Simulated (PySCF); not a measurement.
Structure problem from calculated spectra and properties.

Elements present: C, H and S. Monoisotopic mass: 88.0347 u.

| Quantity | Value |
| --- | --- |
| 13C NMR | chemical shifts (computed TMS as zero) by class: 44.8 (1 C), 38.4 (1 C), 31.5 (2 C) ppm [GIAO B97-2/pcSseg-2] |
| Rotational structure | rotational constants A, B, C: 5.595, 3.514, 3.034 GHz [PBE0-D3(BJ)/def2-TZVP] |
| NMR, other nuclei | isotropic shieldings of nuclei other than C and H, by class: 648 (1 S) ppm [GIAO B97-2/pcSseg-2] |
| 1H NMR | chemical shifts (computed TMS as zero) by class: 2.22 (2 H), 1.55 (6 H) ppm [GIAO B97-2/pcSseg-2] |
| Dipole | 2.17 D [B97-2/pcSseg-2] |

Electronic properties: PySCF, gas phase, density fitting. Levels stand in brackets. Geometry: PBE0-D3(BJ)/def2-TZVP; no solvent, vibrations or thermal averaging. NMR classes are plain means over equivalent atoms (diastereotopic ones count apart unless rotation or inversion swaps them), as if these changed places fast.

Task: Which formula fits the mass and the elements?

Result: C4H8S (calculated 88.0347). No other formula that holds each of these elements comes within 0.0003 u with a fitting electron parity and a possible valence count.

Task: What is the compound? Reason from the data.

Result: Numbering: `[CH3:1][C:2]1([CH3:3])[CH2:4][S:5]1`. Its formula, C4H8S, gives 1 degree of unsaturation: 1 ring and 0 π bonds in the structure found. 4 carbons fall into 3 classes; from least to most shielded: ring sp3 carbon bound to sulfur [C2] (44.8 ppm), ring sp3 carbon bound to sulfur [C4] (38.4 ppm), methyl carbon [C1/C3] (31.5 ppm, 2 C). Hydrogen classes from least to most shielded: 2 H on an sp3 carbon bound to sulfur, C4 (2.22 ppm), 6 H on 2 methyl carbons, C1/C3 (1.55 ppm, a mean of values up to 1.0 ppm apart in this geometry). The other shieldings belong to: 648 ppm, sulfide sulfur [S5]. The optimised geometry has point group Cs and is an asymmetric top. Structure: 2,2-dimethylthiirane (`CC1(C)SC1`). Computed isomers that give other values at the same levels: `C=CSCC` (13C chemical shifts (computed TMS as zero) by class: 143.1 (1 C), 108.8 (1 C), 28.7 (1 C), 14.9 (1 C) ppm); `C[C@@H]1S[C@H]1C` (smallest rotational constant: 2.395 GHz; this holds for the one conformer computed); `C[C@@H]1S[C@@H]1C` (rotational constant A: 4.455 GHz; this holds for the one conformer computed). The assignments are read from this structure; whether some other isomer fits the data as well wasn't checked.

Wall-clock times with 13 atoms in the input: B97-2/pcSseg-2 NMR shielding (2 runs), 26 to 37 s each; PBE0-D3(BJ)/def2-TZVP geometry optimisation (3 runs), 28 s to 2.9 min each. They ran on one thread of various Arm Neoverse and Intel Xeon processors. Each time covers all that its run computed. The hosts were shared, so the times are rough.
